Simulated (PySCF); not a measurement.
Input file for PySCF: R-B3LYP/6-31G* on C2H4 (SMILES C=C), a point of a bond scan (R = 1.788 Å).

```python
from pyscf import gto, scf, dft, mp
from pyscf.data.elements import chemcore

mol = gto.M(
    atom='''
    C    -0.66203009   -0.00497945   -0.01848744
    C     1.12545115    0.00846507    0.03142865
    H    -1.23918624    0.91176517   -0.00780313
    H    -1.22384631   -0.93029085   -0.06097800
    H     1.70260730   -0.90827956    0.02074434
    H     1.68726737    0.93377646    0.07391921
    ''',
    basis='6-31g*',
    cart=True,
    charge=0, spin=0, verbose=3, max_memory=1800)
mf = dft.RKS(mol, xc='b3lyp')
mf.conv_tol = 1e-8
mf.max_cycle = 100
mf.kernel()
if not mf.converged:
    mf = mf.newton().run(mf.mo_coeff, mf.mo_occ)
```

Output:

```
converged SCF energy = -78.4728151905502
```

The calculation finished and met its thresholds.

Cost: around 0.5 core-seconds (rough).
